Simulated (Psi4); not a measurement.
Two rigid molecules brought together: HF ··· HF (SMILES F and F). Monomers: optimised at B3LYP-D3(BJ) (def2-TZVP), held rigid. Orientation: lowest of the rigid-body minima from ten starts at GFN2-xTB. The monomers approach along the line of their centres of mass (distance R); nothing else relaxes.

Level of theory: SAPT0/jun-cc-pVDZ, frozen core in Psi4 1.11.

Components in kcal/mol:

```csv
R / Å,electrostatics,exchange,induction,dispersion,total
2.20,-13.45,37.75,-12.63,-3.69,7.97
2.38,-9.64,18.06,-6.23,-2.19,0.00
2.55,-7.31,8.93,-3.25,-1.36,-2.99
2.79,-5.31,3.26,-1.36,-0.72,-4.13
2.98,-4.29,1.45,-0.72,-0.45,-4.01
3.21,-3.41,0.53,-0.36,-0.26,-3.50
3.50,-2.64,0.15,-0.17,-0.14,-2.79
3.78,-2.11,0.04,-0.09,-0.08,-2.24
4.31,-1.45,0.00,-0.03,-0.03,-1.51
4.95,-0.97,0.00,-0.01,-0.01,-1.00
6.01,-0.55,0.00,0.00,0.00,-0.56
7.28,-0.31,0.00,0.00,0.00,-0.31
```
